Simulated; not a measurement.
**C2H4F2O: ranking of conformers in Python**

Aim: a ranking of conformers, for C2H4F2O, run from a script.

All numbers are computed with an electronic-structure code, driven from Python. Level of theory: Hartree-Fock/cc-pVDZ.

## (1) The system

The script builds its own geometries from the SMILES OC(F)CF.

The script holds or builds the structure itself.

## (2) The code

The input, c2h4f2o.py:

```python
"""Rank force-field conformers of C2H4F2O by single points."""

import dft as az
from rdkit import Chem
from rdkit.Chem import AllChem


def main() -> None:
    rd = Chem.AddHs(Chem.MolFromSmiles("OC(F)CF"))
    ids = list(AllChem.EmbedMultipleConfs(rd, numConfs=20, randomSeed=643, pruneRmsThresh=0.4))
    field = [energy for _, energy in AllChem.MMFFOptimizeMoleculeConfs(rd)]
    distinct = {round(e, 2): i for i, e in zip(ids, field)}
    chosen = sorted(distinct.items())[:5]
    found = []
    for force_field, index in chosen:
        system = az.Crystal.molecule()
        for atom, xyz in zip(rd.GetAtoms(), rd.GetConformer(index).GetPositions()):
            system = system.atom(atom.GetSymbol(), xyz.round(5).tolist())
        calc = system.calculation()
        calc = calc.basis(gaussian="cc-pVDZ")
        calc = calc.functional("hf")
        found.append(calc.run().report["free_energy_ev"])
    print("conformer   MMFF (kcal/mol)   this level (kcal/mol)")
    for (force_field, index), e in zip(chosen, found):
        print(f"{index:9d} {force_field - chosen[0][0]:17.2f} {23.060548 * (e - min(found)):17.3f}")


if __name__ == "__main__":
    main()
```

## (3) The calls as engine input

The engine receives this input (first run):

```yaml
crystal:
  periodic: [false, false, false]
  atoms:
    - { symbol: O, position_ang: [1.40727, 0.41398, -0.60544] }
    - { symbol: C, position_ang: [0.49513, -0.46441, 0.02587] }
    - { symbol: F, position_ang: [0.8584, -0.50581, 1.33123] }
    - { symbol: C, position_ang: [-0.93299, 0.04035, -0.09709] }
    - { symbol: F, position_ang: [-1.0137, 1.29945, 0.42479] }
    - { symbol: H, position_ang: [1.45077, 1.17324, 0.0036] }
    - { symbol: H, position_ang: [0.60282, -1.46583, -0.39927] }
    - { symbol: H, position_ang: [-1.24158, 0.10369, -1.14394] }
    - { symbol: H, position_ang: [-1.62612, -0.59465, 0.46025] }
basis:
  gaussian:
    orbitals: cc-pVDZ
hamiltonian:
  xc: hf
```

## (4) Running it

Launch:

```console
> python c2h4f2o.py
```

The program printed:

```text
conformer   MMFF (kcal/mol)   this level (kcal/mol)
        4              0.00             0.000
        2              0.66             1.085
        3              3.56             1.416
        5              6.28             3.310
```

Wall time 2.7 s (1 thread of Arm Neoverse V2, shared host); peak memory 0.26 GiB.

## (5) What changed from run to run

The engine's inputs for the other runs:

Run 2, against run 1:

```diff
@@ -4,9 +4,9 @@
-    - { symbol: O, position_ang: [1.40727, 0.41398, -0.60544] }
-    - { symbol: C, position_ang: [0.49513, -0.46441, 0.02587] }
-    - { symbol: F, position_ang: [0.8584, -0.50581, 1.33123] }
-    - { symbol: C, position_ang: [-0.93299, 0.04035, -0.09709] }
-    - { symbol: F, position_ang: [-1.0137, 1.29945, 0.42479] }
-    - { symbol: H, position_ang: [1.45077, 1.17324, 0.0036] }
-    - { symbol: H, position_ang: [0.60282, -1.46583, -0.39927] }
-    - { symbol: H, position_ang: [-1.24158, 0.10369, -1.14394] }
-    - { symbol: H, position_ang: [-1.62612, -0.59465, 0.46025] }
+    - { symbol: O, position_ang: [1.34921, -0.03853, -0.81485] }
+    - { symbol: C, position_ang: [0.45003, 0.15925, 0.25841] }
+    - { symbol: F, position_ang: [0.74449, -0.82028, 1.14942] }
+    - { symbol: C, position_ang: [-0.993, 0.04007, -0.19556] }
+    - { symbol: F, position_ang: [-1.82608, 0.43819, 0.80514] }
+    - { symbol: H, position_ang: [2.05634, -0.57592, -0.41637] }
+    - { symbol: H, position_ang: [0.64736, 1.12398, 0.73356] }
+    - { symbol: H, position_ang: [-1.18779, 0.66792, -1.06996] }
+    - { symbol: H, position_ang: [-1.24058, -0.99467, -0.4498] }
```

Run 3, against run 1:

```diff
@@ -4,9 +4,9 @@
-    - { symbol: O, position_ang: [1.40727, 0.41398, -0.60544] }
-    - { symbol: C, position_ang: [0.49513, -0.46441, 0.02587] }
-    - { symbol: F, position_ang: [0.8584, -0.50581, 1.33123] }
-    - { symbol: C, position_ang: [-0.93299, 0.04035, -0.09709] }
-    - { symbol: F, position_ang: [-1.0137, 1.29945, 0.42479] }
-    - { symbol: H, position_ang: [1.45077, 1.17324, 0.0036] }
-    - { symbol: H, position_ang: [0.60282, -1.46583, -0.39927] }
-    - { symbol: H, position_ang: [-1.24158, 0.10369, -1.14394] }
-    - { symbol: H, position_ang: [-1.62612, -0.59465, 0.46025] }
+    - { symbol: O, position_ang: [-1.54732, -0.34258, -0.19185] }
+    - { symbol: C, position_ang: [-0.4536, 0.5222, 0.07736] }
+    - { symbol: F, position_ang: [-0.56163, 1.56436, -0.78345] }
+    - { symbol: C, position_ang: [0.87024, -0.18495, -0.14851] }
+    - { symbol: F, position_ang: [1.01044, -1.16643, 0.78829] }
+    - { symbol: H, position_ang: [-1.3932, -1.13896, 0.3459] }
+    - { symbol: H, position_ang: [-0.54276, 0.89752, 1.10074] }
+    - { symbol: H, position_ang: [1.71165, 0.50666, -0.05438] }
+    - { symbol: H, position_ang: [0.90618, -0.65781, -1.13411] }
```

Run 4, against run 1:

```diff
@@ -4,9 +4,9 @@
-    - { symbol: O, position_ang: [1.40727, 0.41398, -0.60544] }
-    - { symbol: C, position_ang: [0.49513, -0.46441, 0.02587] }
-    - { symbol: F, position_ang: [0.8584, -0.50581, 1.33123] }
-    - { symbol: C, position_ang: [-0.93299, 0.04035, -0.09709] }
-    - { symbol: F, position_ang: [-1.0137, 1.29945, 0.42479] }
-    - { symbol: H, position_ang: [1.45077, 1.17324, 0.0036] }
-    - { symbol: H, position_ang: [0.60282, -1.46583, -0.39927] }
-    - { symbol: H, position_ang: [-1.24158, 0.10369, -1.14394] }
-    - { symbol: H, position_ang: [-1.62612, -0.59465, 0.46025] }
+    - { symbol: O, position_ang: [-1.53248, -0.46965, 0.15864] }
+    - { symbol: C, position_ang: [-0.45891, 0.42842, -0.07443] }
+    - { symbol: F, position_ang: [-0.63786, 1.47004, 0.77757] }
+    - { symbol: C, position_ang: [0.88468, -0.22696, 0.19803] }
+    - { symbol: F, position_ang: [1.8813, 0.51881, -0.35361] }
+    - { symbol: H, position_ang: [-1.6266, -1.00653, -0.64461] }
+    - { symbol: H, position_ang: [-0.51941, 0.81967, -1.09436] }
+    - { symbol: H, position_ang: [0.9348, -1.22829, -0.23957] }
+    - { symbol: H, position_ang: [1.07448, -0.30551, 1.27235] }
```

## (6) Run by run

The 4 runs, in the order started:

```tsv
run	energy from run 1 (eV)	SCF cycles	CPU time (s)
1	0.0000	12	0.57
2	0.0471	12	0.57
3	0.0614	12	0.58
4	0.1436	12	0.58
```

## (7) Summary of results

```
        quantity     value
   runs compared         4
          lowest     run 1
next above it by  0.047 eV
```

The structures are force-field minima, not relaxed at this level. Of those tried, run 1 is lowest; run 2 lies 0.047 eV above it. The conformers keep their force-field geometries.
